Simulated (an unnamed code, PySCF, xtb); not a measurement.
Bonds broken one at a time in the series CF3-X. Isolated molecules, 0 K electronic values unless said otherwise. One relaxed conformer stands for each flexible species; it need not be the lowest. Strings in code marks are SMILES.

Quantity: homolytic bond dissociation enthalpy at 298 K (no spin–orbit term), in eV. Enthalpy corrections at 298 K come from GFN2-xTB frequencies (xtb).

Level 1: B3LYP/3-21G // B3LYP-D3(BJ)/def2-TZVP (PySCF)
Level 2: M06-2X/6-31G* // B3LYP-D3(BJ)/def2-TZVP (PySCF)
Level 3: PBE/6-31G* // B3LYP-D3(BJ)/def2-TZVP (PySCF)
Level 4: HF/def2-TZVPP // B3LYP-D3(BJ)/def2-TZVP (unnamed code)

| species | level 1 | level 2 | level 3 | level 4 |
|---|---|---|---|---|
| C–C bond of `CC(F)(F)F`, giving `F[C](F)F` and `[CH3]` | 4.50 | (withheld) | 4.45 | 3.18 |
| C–Si bond of `FC(F)(F)[SiH3]`, giving `F[C](F)F` and `[SiH3]` | 3.54 | 3.69 | 3.52 | (withheld) |
| F–C bond of `FC(F)(F)Cl`, giving `F[C](F)Cl` and `[F]` | (withheld) | (withheld) | 5.63 | (withheld) |
| B–C bond of `BC(F)(F)F`, giving `F[C](F)F` and `[BH2]` | 4.54 | 4.60 | 4.46 | (withheld) |
| F–C bond of `F[C](F)(F)[GeH3]`, giving `F[C](F)[GeH3]` and `[F]` | 5.09 | 5.45 | 5.59 | 3.37 |
| C–Ge bond of `F[C](F)(F)[GeH3]`, giving `F[C](F)F` and `[GeH3]` | (withheld) | (withheld) | 3.22 | 2.12 |
| C–Se bond of `FC(F)(F)[SeH]`, giving `F[C](F)F` and `[SeH]` | 2.75 | 2.73 | 2.97 | (withheld) |
| C–F bond of `CC(F)(F)F`, giving `C[C](F)F` and `[F]` | 5.33 | 5.73 | 5.81 | 3.67 |
| F–C bond of `FC(F)(F)F`, giving `F[C](F)F` and `[F]` | 5.51 | 5.91 | 5.97 | (withheld) |
| F–C bond of `FC(F)(F)Br`, giving `F[C](F)Br` and `[F]` | 5.03 | 5.49 | 5.58 | (withheld) |
| F–C bond of `FC(F)(F)[SiH3]`, giving `F[C](F)[SiH3]` and `[F]` | 5.07 | 5.41 | 5.52 | 3.33 |
| F–C bond of `FC(F)F`, giving `F[CH]F` and `[F]` | (withheld) | 5.70 | 5.82 | 3.68 |

Question: Some entries are withheld; supply them.

Answer: 
- C–C bond of `CC(F)(F)F`, giving `F[C](F)F` and `[CH3]`, level 2: 4.66
- C–Si bond of `FC(F)(F)[SiH3]`, giving `F[C](F)F` and `[SiH3]`, level 4: 2.56
- F–C bond of `FC(F)(F)Cl`, giving `F[C](F)Cl` and `[F]`, level 1: 5.13
- F–C bond of `FC(F)(F)Cl`, giving `F[C](F)Cl` and `[F]`, level 2: 5.55
- F–C bond of `FC(F)(F)Cl`, giving `F[C](F)Cl` and `[F]`, level 4: 3.48
- B–C bond of `BC(F)(F)F`, giving `F[C](F)F` and `[BH2]`, level 4: 3.27
- C–Ge bond of `F[C](F)(F)[GeH3]`, giving `F[C](F)F` and `[GeH3]`, level 1: 3.67
- C–Ge bond of `F[C](F)(F)[GeH3]`, giving `F[C](F)F` and `[GeH3]`, level 2: 3.21
- C–Se bond of `FC(F)(F)[SeH]`, giving `F[C](F)F` and `[SeH]`, level 4: 1.48
- F–C bond of `FC(F)(F)F`, giving `F[C](F)F` and `[F]`, level 4: 3.83
- F–C bond of `FC(F)(F)Br`, giving `F[C](F)Br` and `[F]`, level 4: 3.42
- F–C bond of `FC(F)F`, giving `F[CH]F` and `[F]`, level 1: 5.21
